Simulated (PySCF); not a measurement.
Method used: delta-SCF UKS SCAN, pcX-2 on the ionised atom, pcseg-1 elsewhere, spin-free X2C (PySCF). Geometries: PBE0-D3(BJ)/def2-SVP; isolated species, one conformer each. Values against the vacuum level.

Question: Rank by computed C 1s binding energy, lowest first.
A. C1 in `[CH3:1][C:2]([CH3:3])([F:4])[Cl:5]`
B. C7 in `[CH2:1]=[CH:2][c:3]1[cH:4][cH:5][cH:6][c:7]([F:8])[cH:9]1`
C. C3 in `[N:1]#[C:2][CH:3]=[O:4]`
D. C2 in `[F:1][CH2:2][CH2:3][CH2:4][Cl:5]`

Answer: A (291.37 eV), B (292.61 eV), D (293.29 eV), C (295.87 eV).

The highest is bonded to O (double bond), C and H, the lowest to C and 3 H; the range is 4.50 eV.

2 of these hole states are spin-contaminated (⟨S²⟩ up to 0.91, against 0.75; counted from 0.85) and less certain.

Run times: 4 timed runs behind this (inputs of 5 to 16 atoms) took 7.2 s to 1.9 min of wall time each, on one thread of Arm Neoverse V1 or Intel Xeon Platinum 8375C (where recorded). Some hosts were shared with other jobs.
